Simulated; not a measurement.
Input (CCSD(T)/aug-cc-pVDZ):

Input:
```yaml
crystal:
  periodic: [false, false, false]
  atoms:
    - {symbol: C, position_ang: [1.25811390, -0.39527654, -0.00165926]}
    - {symbol: C, position_ang: [0.11989565, 0.60015541, -0.00836938]}
    - {symbol: N, position_ang: [-1.22240368, -0.12486235, 0.00816391]}
    - {symbol: H, position_ang: [2.20053556, 0.15158906, -0.01375427]}
    - {symbol: H, position_ang: [1.24981792, -1.01581769, 0.89610031]}
    - {symbol: H, position_ang: [1.24027555, -1.03872164, -0.88300628]}
    - {symbol: H, position_ang: [0.11163414, 1.22156711, -0.90196144]}
    - {symbol: H, position_ang: [0.12113265, 1.24436577, 0.86896693]}
    - {symbol: H, position_ang: [-1.30874728, -0.71355094, 0.84090172]}
    - {symbol: H, position_ang: [-1.31759220, -0.73478083, -0.80816955]}
    - {symbol: H, position_ang: [-2.00828788, 0.53011236, 0.00394702]}
basis:
  gaussian:
    orbitals: aug-cc-pVDZ
total_charge: 1
magnetization: {spin_polarized: false}
correlation: {method: ccsd_t, electrons: outside_noble_gas}
output: {forces: true}
```

End of the output:

```
mean field evaluation 16: about -3663.7252 eV, gradient 1.9e-1 eV
mean field -3663.72387990 eV, -134.6393692251 hartree, gradient 2.3e-6 eV, S^2 0.000000; 0 other end points of the search recorded, 0 dependent functions left out
3 core orbitals not correlated
reference -3663.72387990 eV, -134.6393692251 hartree; 10, 10 occupied and 128, 128 virtual orbitals, 1374 factors
densities: 2.05 GiB planned
second order -13.10239921 eV of doubles, -0.00000000 eV of singles
coupled cluster: 1.06 GiB planned
cycle   1  -13.94202663 eV  change   -8.4e-1 eV  update   6.7e-2
cycle   2  -14.29774245 eV  change   -3.6e-1 eV  update   2.0e-2
cycle   3  -14.33801223 eV  change   -4.0e-2 eV  update   6.0e-3
cycle   4  -14.33896770 eV  change   -9.6e-4 eV  update   1.6e-3
cycle   5  -14.33948703 eV  change   -5.2e-4 eV  update   4.1e-4
cycle   6  -14.33957241 eV  change   -8.5e-5 eV  update   1.1e-4
cycle   7  -14.33957083 eV  change    1.6e-6 eV  update   3.1e-5
cycle   8  -14.33957573 eV  change   -4.9e-6 eV  update   9.0e-6
perturbative correction -0.40672031 eV, -0.0149466958 hartree
the calculation of the forces begins
Total energy: -3678.47017594 eV, -135.1812856092 hartree
Atom 0 at     1.258114    -0.395277    -0.001659 Å, force    -0.006778    -0.057110     0.000772 eV/Å
Atom 1 at     0.119896     0.600155    -0.008369 Å, force    -0.174890    -0.063916     0.001761 eV/Å
Atom 2 at    -1.222404    -0.124862     0.008164 Å, force     0.148436     0.054732    -0.001501 eV/Å
Atom 3 at     2.200536     0.151589    -0.013754 Å, force     0.389644     0.256773    -0.005396 eV/Å
Atom 4 at     1.249818    -1.015818     0.896100 Å, force    -0.027022    -0.268381     0.395242 eV/Å
Atom 5 at     1.240276    -1.038722    -0.883006 Å, force    -0.031222    -0.278463    -0.387889 eV/Å
Atom 6 at     0.111634     1.221567    -0.901961 Å, force    -0.018113     0.252542    -0.395156 eV/Å
Atom 7 at     0.121133     1.244366     0.868967 Å, force    -0.013909     0.262633     0.388696 eV/Å
Atom 8 at    -1.308747    -0.713551     0.840902 Å, force    -0.031119    -0.154193     0.216580 eV/Å
Atom 9 at    -1.317592    -0.734781    -0.808170 Å, force    -0.033419    -0.159713    -0.212193 eV/Å
Atom 10 at    -2.008288     0.530112     0.003947 Å, force    -0.201608     0.155097    -0.000915 eV/Å
Dipole moment:    -0.800583    -0.052230     0.004966 e Å
```
